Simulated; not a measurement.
Reaction (substitution at a C–N bond): `NC=C(O)O` + CH₃OH → `COC=C(O)O` + NH₃

Computed with an electronic-structure code on PBE0-D4/def2-TZVP structures; ΔE is electronic, products minus reactants. CCSD(T)/CBS adds triple-zeta CCSD(T) − MP2 to the extrapolated MP2 energy (def2 sets, frozen cores). This one scheme is used for every species. Functionals use def2-TZVPP. B3LYP here is the variant with VWN-RPA as its local correlation; programs differ in this. Each species was taken in one conformer, which may not be the lowest.

```json
{"level": "PBE-D4", "ΔE (kJ/mol)": "13.4", "difference from CCSD(T)/CBS": "2.8"}
{"level": "ωB97M-V", "ΔE (kJ/mol)": "11.7", "difference from CCSD(T)/CBS": "1.1"}
{"level": "PBE0", "ΔE (kJ/mol)": "17.0", "difference from CCSD(T)/CBS": "6.4"}
{"level": "B3LYP", "ΔE (kJ/mol)": "11.1", "difference from CCSD(T)/CBS": "0.5"}
{"level": "HF/def2-TZVPP", "ΔE (kJ/mol)": "11.9", "difference from CCSD(T)/CBS": "1.3"}
{"level": "MP2/def2-TZVPP", "ΔE (kJ/mol)": "13.5", "difference from CCSD(T)/CBS": "2.9"}
{"level": "CCSD/def2-TZVPP", "ΔE (kJ/mol)": "11.1", "difference from CCSD(T)/CBS": "0.5"}
{"level": "MP2/def2-QZVPP", "ΔE (kJ/mol)": "13.5", "difference from CCSD(T)/CBS": "2.9"}
{"level": "MP2/CBS(def2)", "ΔE (kJ/mol)": "13.9", "difference from CCSD(T)/CBS": "3.3"}
{"level": "CCSD/CBS(def2)", "ΔE (kJ/mol)": "11.5", "difference from CCSD(T)/CBS": "0.9"}
{"level": "CCSD(T)/CBS", "ΔE (kJ/mol)": "10.6", "difference from CCSD(T)/CBS": "0"}
```

Largest T1 diagnostic among the species: 0.012.

CCSD(T)/CBS has its own doubt, a few kJ/mol and more with outer-core shells, so smaller differences from it don't rank the levels.

Wall times of runs on species here (4 to 12 atoms): PBE0-D4/def2-TZVPP single point (4 runs), 0.46 to 2.4 s each on 2 to 4 threads; wB97M-V/def2-TZVPP single point (4 runs), 1.9 to 9.5 s each on 2 to 4 threads; MP2/def2-QZVPP single point (2 runs), 16 to 32 s each on 4 threads; CCSD(T)/def2-TZVPP single point (4 runs), 1.6 s to 4.4 min each on 2 to 4 threads. They ran on various AMD EPYC and Arm Neoverse processors (where recorded). Some hosts were shared, and the program was a development build.
